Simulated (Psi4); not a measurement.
**C2ClFN+ (SMILES Fc1n[c+]1Cl): a chain of runs**

Wanted: a structure relaxation (MP2/6-31G**), then the harmonic vibrations, then a single-point energy (MP2/cc-pVTZ) of C2ClFN+. 

The results are computed with Psi4 1.11.

## (1) The structure to begin with

C2ClFN+ has 5 atoms, charge +1, and is taken as a singlet. SMILES: `Fc1n[c+]1Cl`. Geometry: relaxed at GFN2-xTB. The run starts from this shape.

Bond lengths: F1–C2 1.248 Å, C2–N3 1.318 Å, C2–C4 1.396 Å, N3–C4 1.382 Å, C4–Cl5 1.587 Å. Angles: F1–C2–N3 146.2°, F1–C2–C4 152.7°, N3–C2–C4 61.1°, C2–N3–C4 62.2°, C2–C4–N3 56.6°, C2–C4–Cl5 157.1°, N3–C4–Cl5 146.2°.

## (2) A structure relaxation at MP2/6-31G(d,p) (density fitting, density fitting for correlation, Cartesian functions) (run 1)

Input file job.in:

```
memory 1600 MB

molecule {
  1 1
  F
  C 1 1.247633
  N 2 1.317754 1 146.17591
  C 3 1.381697 2 62.24691 1 -179.92627
  Cl 4 1.586623 3 146.22961 2 179.97728
}

set basis 6-31G**
set reference rhf
set geom_maxiter 60
set freeze_core true

e, wfn = opt('mp2', return_wfn=True)
print_variables()
```

Run with:

```console
$ psi4 job.in job.out -n 1
```

job.out:

```text
Psi4 1.11 release

gradient() will perform analytic gradient computation.
    SCF Algorithm Type (re)set to DF.

   => Loading Basis Set <=

    Name: 6-31G**
    Role: ORBITAL
    Keyword: BASIS

         ---------------------------------------------------------
                                   SCF
                              RHF Reference
                        1 Threads,   1525 MiB Core
         ---------------------------------------------------------

  ==> Geometry <==

    Molecular point group: c1
    Full point group: C1

    Geometry (in Angstrom), charge = 1, multiplicity = 1:

       Center              X                  Y                   Z               Mass
    ------------   -----------------  -----------------  -----------------  -----------------
         F            0.001708560029    -0.678577609342    -2.176775117962    18.998403162730
         C            0.001708560029    -0.678577609342    -0.929142117962    12.000000000000
         N            0.001708560029    -1.412098723511     0.165582678314    14.003074004430
         C            0.000135087458    -0.038151671467     0.311711464569    12.000000000000
         CL          -0.002245105818     1.180089197416     1.328203502999    34.968852682000

  Running in c1 symmetry.

  Rotational constants: A =      0.51153  B =      0.07608  C =      0.06623 [cm^-1]
  Rotational constants: A =  15335.17738  B =   2280.83313  C =   1985.52229 [MHz]
  Nuclear repulsion =  189.253482223126724

  Charge       = 1
  Multiplicity = 1
  Electrons    = 44
  Nalpha       = 22
  Nbeta        = 22

  ==> Algorithm <==

  SCF Algorithm Type is DF.
  DIIS enabled.
  MOM disabled.
  Fractional occupation disabled.
  Guess Type is SAD.
  Energy threshold   = 1.00e-10
  Density threshold  = 1.00e-10
  Integral threshold = 1.00e-12

  ==> Primary Basis <==

  Basis Set: 6-31G**
    Blend: 6-31G**
    Number of shells: 32
    Number of basis functions: 79
    Number of Cartesian functions: 79
    Spherical Harmonics?: false
    Max angular momentum: 2

   => Loading Basis Set <=

    Name: (6-31G** AUX)
    Role: JKFIT
    Keyword: DF_BASIS_SCF

  ==> Integral Setup <==

  DFHelper Memory: AOs need 0.024 GiB; user supplied 1.118 GiB.
  SCF_SUBTYPE=INCORE selected. In-core MEM_DF algorithm will be used.
  Using in-core AOs.

  ==> MemDFJK: Density-Fitted J/K Matrices <==

    J tasked:                   Yes
    K tasked:                   Yes
    wK tasked:                   No
    Memory [MiB]:              1144
    Algorithm:                 Core
    Schwarz Cutoff:           1E-12
    Mask sparsity (%):       2.3714
    Fitting Condition:        1E-10

   => Auxiliary Basis Set <=

  Basis Set: (6-31G** AUX)
    Blend: CC-PVDZ-JKFIT
    Number of shells: 132
    Number of basis functions: 454
    Number of Cartesian functions: 454
    Spherical Harmonics?: false
    Max angular momentum: 3

  Minimum eigenvalue in the overlap matrix is 1.6966071043E-03.
  Reciprocal condition number of the overlap matrix is 2.4375849185E-04.
    Using symmetric orthogonalization.

  ==> Pre-Iterations <==

  SCF Guess: Superposition of Atomic Densities via on-the-fly atomic UHF (no occupation information).

   -------------------------
    Irrep   Nso     Nmo
   -------------------------
     A         79      79
   -------------------------
    Total      79      79
   -------------------------

  ==> Iterations <==

                           Total Energy        Delta E     RMS |[F,P]|

   @DF-RHF iter SAD:  -688.94655599766372   -6.88947e+02   0.00000e+00
   @DF-RHF iter   1:  -688.56420937789744    3.82347e-01   6.04777e-03 ADIIS/DIIS
   @DF-RHF iter   2:  -688.63951159350256   -7.53022e-02   3.94011e-03 ADIIS/DIIS
   @DF-RHF iter   3:  -688.67947996276939   -3.99684e-02   6.01446e-04 ADIIS/DIIS
   @DF-RHF iter   4:  -688.68117470023697   -1.69474e-03   2.08765e-04 ADIIS/DIIS
   @DF-RHF iter   5:  -688.68148225721745   -3.07557e-04   6.88412e-05 DIIS
   @DF-RHF iter   6:  -688.68152734521095   -4.50880e-05   3.35983e-05 DIIS
   @DF-RHF iter   7:  -688.68153526976505   -7.92455e-06   1.01061e-05 DIIS
   @DF-RHF iter   8:  -688.68153622555224   -9.55787e-07   4.21073e-06 DIIS
   @DF-RHF iter   9:  -688.68153638413844   -1.58586e-07   1.44396e-06 DIIS
   @DF-RHF iter  10:  -688.68153641090737   -2.67689e-08   4.58633e-07 DIIS
   @DF-RHF iter  11:  -688.68153641268566   -1.77829e-09   1.77826e-07 DIIS
   @DF-RHF iter  12:  -688.68153641290041   -2.14754e-10   3.70561e-08 DIIS
   @DF-RHF iter  13:  -688.68153641291269   -1.22782e-11   8.74886e-09 DIIS
   @DF-RHF iter  14:  -688.68153641291394   -1.25056e-12   4.42306e-09 DIIS
   @DF-RHF iter  15:  -688.68153641291406   -1.13687e-13   1.24919e-09 DIIS
   @DF-RHF iter  16:  -688.68153641291462   -5.68434e-13   3.14254e-10 DIIS
   @DF-RHF iter  17:  -688.68153641291360    1.02318e-12   1.27108e-10 DIIS
   @DF-RHF iter  18:  -688.68153641291394   -3.41061e-13   5.11896e-11 DIIS
  Energy and wave function converged.

  ==> Post-Iterations <==

    Orbital Energies [Eh]
    ---------------------

    Doubly Occupied:

       1A   -105.138050     2A    -26.661882     3A    -15.950040
       4A    -11.731317     5A    -11.698419     6A    -10.871638
       7A     -8.341226     8A     -8.336821     9A     -8.336103
      10A     -1.991132    11A     -1.691117    12A     -1.470608
      13A     -1.170051    14A     -1.123843    15A     -1.026829
      16A     -1.010766    17A     -1.000913    18A     -0.900703
      19A     -0.861271    20A     -0.801693    21A     -0.733867
      22A     -0.705710

    Virtual:

[... 17 lines left out ...]
    One-Electron Energy =               -1312.7620445792872488
[... 17 lines left out ...]
 Dipole Y            :          0.6452014           -0.4360522            0.2091492
[... 96 lines left out ...]
             Iter  Converged  Remaining    Residual
[... 37 lines left out ...]
	 Same-Spin Energy          =      -0.1932213290210714 [Eh]
[... 8 lines left out ...]
	 SCS Same-Spin Energy      =      -0.0644071096736905 [Eh]
[... 51 lines left out ...]
	                                 ==> Convergence Check <==
[... 111 lines left out ...]
                           Total Energy        Delta E     RMS |[F,P]|
[... 4 lines left out ...]
   @DF-RHF iter   3:  -688.68407287959315   -8.54303e-05   6.47485e-05 DIIS
[... 3 lines left out ...]
   @DF-RHF iter   7:  -688.68411021271413   -1.07115e-07   1.17909e-06 DIIS
[... 3 lines left out ...]
   @DF-RHF iter  11:  -688.68411023285830   -1.13687e-11   1.09796e-08 DIIS
[... 3 lines left out ...]
   @DF-RHF iter  15:  -688.68411023285898   -4.54747e-13   2.31677e-10 DIIS
[... 6 lines left out ...]
    Final Occupation by Irrep:
[... 11 lines left out ...]
    Two-Electron Energy =                 434.3967432587358530
[... 17 lines left out ...]
 Dipole Z            :         -0.8912384            0.8163482           -0.0748902
[... 59 lines left out ...]
	 Reference Energy          =    -688.6841102328590978 [Eh]
[... 3 lines left out ...]
	 Correlation Energy        =      -0.6938029198141864 [Eh]
[... 8 lines left out ...]
	 SCS Correlation Energy    =      -0.6649510685664398 [Eh]
[... 56 lines left out ...]
	   Step    Total Energy     Delta E     Max Force     RMS Force      Max Disp      RMS Disp
[... 87 lines left out ...]
   @DF-RHF iter   1:  -688.68386493507319   -1.53094e-02   1.63507e-04 ADIIS/DIIS
[... 3 lines left out ...]
   @DF-RHF iter   5:  -688.68405984259653   -9.31512e-07   3.18304e-06 DIIS
[... 3 lines left out ...]
   @DF-RHF iter   9:  -688.68405997883531   -3.02748e-10   4.76367e-08 DIIS
[... 3 lines left out ...]
   @DF-RHF iter  13:  -688.68405997886600   -6.82121e-13   7.00311e-10 DIIS
[... 6 lines left out ...]
    Final Occupation by Irrep:
[... 11 lines left out ...]
    Two-Electron Energy =                 434.0422102390126042
[... 17 lines left out ...]
 Dipole Z            :         -0.8796335            0.8015986           -0.0780348
[... 59 lines left out ...]
	 Reference Energy          =    -688.6840599788652071 [Eh]
[... 3 lines left out ...]
	 Correlation Energy        =      -0.6941915940084696 [Eh]
[... 8 lines left out ...]
	 SCS Correlation Energy    =      -0.6653577475568554 [Eh]
[... 56 lines left out ...]
	   Step    Total Energy     Delta E     Max Force     RMS Force      Max Disp      RMS Disp
[... 87 lines left out ...]
   @DF-RHF iter   1:  -688.68409870772894   -1.29897e-03   4.87024e-05 DIIS
[... 3 lines left out ...]
   @DF-RHF iter   5:  -688.68411701881303   -6.04183e-08   7.92066e-07 DIIS
[... 3 lines left out ...]
   @DF-RHF iter   9:  -688.68411702596870   -9.54969e-12   9.25790e-09 DIIS
[... 3 lines left out ...]
   @DF-RHF iter  13:  -688.68411702596950   -2.27374e-13   1.78684e-10 DIIS
[... 11 lines left out ...]
  @DF-RHF Final Energy:  -688.68411702596973
[... 6 lines left out ...]
    Total Energy =                       -688.6841170259697265
[... 43 lines left out ...]
  Reference energy  = -688.684117025969726
[... 33 lines left out ...]
	 Singles Energy            =      -0.0000000000000000 [Eh]
[... 3 lines left out ...]
	 Total Energy              =    -689.3782829705709219 [Eh]
[... 8 lines left out ...]
	 SCS Total Energy          =    -689.3494519227084538 [Eh]
[... 57 lines left out ...]
	  Convergence Criteria     1.00e-06 *    3.00e-04 *             o    1.20e-03 *             o
[... 75 lines left out ...]
   @DF-RHF iter   2:  -688.68424270944786   -2.56057e-06   7.57159e-06 DIIS
[... 3 lines left out ...]
   @DF-RHF iter   6:  -688.68424322423471   -1.69803e-09   1.09416e-07 DIIS
[... 3 lines left out ...]
   @DF-RHF iter  10:  -688.68424322435476   -1.13687e-13   1.65773e-09 DIIS
[... 3 lines left out ...]
  Energy and wave function converged.
[... 36 lines left out ...]
    One-Electron Energy =               -1311.0723677004327783
[... 17 lines left out ...]
 Dipole Y            :          0.6558366           -0.4416551            0.2141816
[... 45 lines left out ...]
    CGRSolver converged.
[... 11 lines left out ...]
	-----------------------------------------------------------
	 ==================> DF-MP2 Energies <====================
	-----------------------------------------------------------
	 Reference Energy          =    -688.6842432243548728 [Eh]
	 Singles Energy            =      -0.0000000000000000 [Eh]
	 Same-Spin Energy          =      -0.1934315687451980 [Eh]
	 Opposite-Spin Energy      =      -0.5006118637127270 [Eh]
	 Correlation Energy        =      -0.6940434324579250 [Eh]
	 Total Energy              =    -689.3782866568127474 [Eh]
	-----------------------------------------------------------
	 ================> DF-SCS-MP2 Energies <==================
	-----------------------------------------------------------
	 SCS Same-Spin Scale       =       0.3333333333333333 [-]
	 SCS Opposite-Spin Scale   =       1.2000000000000000 [-]
	 SCS Same-Spin Energy      =      -0.0644771895817327 [Eh]
	 SCS Opposite-Spin Energy  =      -0.6007342364552725 [Eh]
	 SCS Correlation Energy    =      -0.6652114260370051 [Eh]
	 SCS Total Energy          =    -689.3494546503918627 [Eh]
	-----------------------------------------------------------

  -Total Gradient:
     Atom            X                  Y                   Z
    ------   -----------------  -----------------  -----------------
       1       -0.000000794373     0.000001945448    -0.000079579998
       2        0.000003018240     0.000038506759    -0.000071907870
       3        0.000000397109    -0.000170397955     0.000047002290
       4       -0.000004200526     0.000070227964     0.000068483043
       5        0.000001579550     0.000059717778     0.000036002538

	total time  =          1 seconds =       0.02 minutes

    			-----------------------------------------

    			 OPTKING 3.0: for geometry optimizations

    			        with contributions from

    			-----------------------------------------

	                            ===> Fragment 1 <==

	 Z (Atomic Numbers)          Masses                          Geom
	       9.000000            18.998403         -0.00000000 -1.04650927 -4.25783548
	       6.000000            12.000000         -0.00000000 -1.04650927 -1.87270567
	       7.000000            14.003074         -0.00000000 -2.63036319  0.09109998
	       6.000000            12.000000         -0.00004710 -0.05094283  0.50199399
	      17.000000            34.968853          0.00001617  1.99848137  2.74715719

	 - Coordinate -           - BOHR/RAD -       - ANG/DEG -
	 R(1,2)           =         2.385130           1.262156
	 R(2,3)           =         2.522920           1.335072
	 R(2,4)           =         2.574947           1.362603
[... 13 lines of this table left out ...]
	 D(3,2,4,5)       =        -3.141716        -180.007049

	        --- Internal Coordinate Step in ANG or DEG, aJ/ANG or AJ/DEG ---
	-------------------------------------------------------------------------------
	           Coordinate      Previous         Force          Change          New
	           ----------      --------        ------          ------        ------
	               R(1,2)       1.26216       -0.00066       -0.00006       1.26210
	               R(2,3)       1.33507       -0.00080       -0.00010       1.33497
	               R(2,4)       1.36260       -0.00069       -0.00007       1.36253
[... 13 lines of this table left out ...]
	           D(3,2,4,5)    -180.00705        0.00000        0.00245    -180.00460
	-------------------------------------------------------------------------------

	                                 ==> Convergence Check <==

	Measures of convergence in internal coordinates in au.

	Criteria marked as inactive (o), active & met (*), and active & unmet ( ).

	----------------------------------------------------------------------------------------------
	   Step    Total Energy     Delta E     Max Force     RMS Force      Max Disp      RMS Disp
	----------------------------------------------------------------------------------------------
	  Convergence Criteria     1.00e-06 *    3.00e-04 *             o    1.20e-03 *             o
	----------------------------------------------------------------------------------------------
	     5    -689.37828666   -3.69e-06      1.07e-04 *    4.89e-05 o    2.82e-04 *    1.28e-04 o  ~
	----------------------------------------------------------------------------------------------

Next Geometry in Ang
	Fragment 1 (Ang)

	    F  -0.0000019758  -0.5539283547  -2.2530908722
	    C   0.0000006492  -0.5537380308  -0.9909956463
	    N  -0.0000026507  -1.3917235472   0.0481995750
	    C  -0.0000169726  -0.0268915449   0.2655551100
	   Cl   0.0000045749   1.0573685204   1.4537739698

    Final optimized geometry and variables:
    Molecular point group: c1
    Full point group: C1

    Geometry (in Angstrom), charge = 1, multiplicity = 1:

    F
    C             1    1.262156
    N             2    1.335072      1  141.113034
    C             3    1.382180      2   60.164035      1 -179.998809
    CL            4    1.608638      3  141.441376      2 -179.996198

  Variable Map:
  ----------------------------------------------------------------------------
  "CURRENT CORRELATION ENERGY"           =>      -0.694043432458
  "CURRENT ENERGY"                       =>    -689.378286656813
  "CURRENT REFERENCE ENERGY"             =>    -688.684243224355
  "CUSTOM SCS-MP2 CORRELATION ENERGY"    =>      -0.665211426037
  "CUSTOM SCS-MP2 TOTAL ENERGY"          =>    -689.349454650392
  "DD SOLVATION ENERGY"                  =>       0.000000000000
  "HF KINETIC ENERGY"                    =>     687.734769307508
  "HF POTENTIAL ENERGY"                  =>   -1376.419012531863
  "HF TOTAL ENERGY"                      =>    -688.684243224355
  "HF VIRIAL RATIO"                      =>       2.001380581525
  "MP2 CORRELATION ENERGY"               =>      -0.694043432458
  "MP2 DOUBLES ENERGY"                   =>      -0.694043432458
  "MP2 OPPOSITE-SPIN CORRELATION ENERGY" =>      -0.500611863713
  "MP2 SAME-SPIN CORRELATION ENERGY"     =>      -0.193431568745
  "MP2 SINGLES ENERGY"                   =>      -0.000000000000
  "MP2 TOTAL ENERGY"                     =>    -689.378286656813
  "NUCLEAR REPULSION ENERGY"             =>     188.382468341843
  "ONE-ELECTRON ENERGY"                  =>   -1311.072367700433
  "OPTIMIZATION ITERATIONS"              =>       5.000000000000
  "PCM POLARIZATION ENERGY"              =>       0.000000000000
  "PE ENERGY"                            =>       0.000000000000
  "SCF ITERATION ENERGY"                 =>    -688.684243224355
  "SCF ITERATIONS"                       =>      13.000000000000
  "SCF TOTAL ENERGY"                     =>    -688.684243224355
  "SCS-MP2 CORRELATION ENERGY"           =>      -0.665211426037
  "SCS-MP2 TOTAL ENERGY"                 =>    -689.349454650392
  "TWO-ELECTRON ENERGY"                  =>     434.005656134235

  Array Variable Map:
  ----------------------------------------------------------------------------
  "CURRENT DIPOLE"                       =>      -0.000012154952 ... -0.082311364479 1 by 3
  "CURRENT GRADIENT"                     =>      -0.000000794373 ... 0.000036002538 5 by 3
  "MP2 TOTAL GRADIENT"                   =>      -0.000000794373 ... 0.000036002538 5 by 3
  "SCF DIPOLE"                           =>      -0.000012154952 ... -0.082311364479 1 by 3
  "SCF TOTAL ENERGIES"                   =>    -688.685586610539 ... -688.684243224355 1 by 14

    Psi4 run time: 0:00:06.01

[set-up sections that repeat, and orbital energies of the middle runs, are left out above]
```

Standard output:

```text
Optimizer: Optimization complete!
```

It took 6.9 s on 1 thread of Intel Xeon 6975P-C (Granite Rapids), shared host; peak memory 0.27 GiB.

The path in brief:

| step | energy from the first frame kept (eV) | largest force (eV/Å) |
| --- | --- | --- |
| 0 | 0.0000 | 2.8400 |
| 1 | -0.0922 | 0.5405 |
| 2 | -0.1014 | 0.1160 |
| 3 | -0.1022 | 0.0504 |
| 4 | -0.1023 | 0.0091 |

After the run. Bond lengths: F1–C2 1.262 Å, C2–N3 1.335 Å, C2–C4 1.363 Å, N3–C4 1.382 Å, C4–Cl5 1.609 Å. Angles: F1–C2–N3 141.1°, F1–C2–C4 157.3°, N3–C2–C4 61.6°, C2–N3–C4 60.2°, C2–C4–N3 58.2°, C2–C4–Cl5 160.4°, N3–C4–Cl5 141.4°.

[end of part 1 of 2]
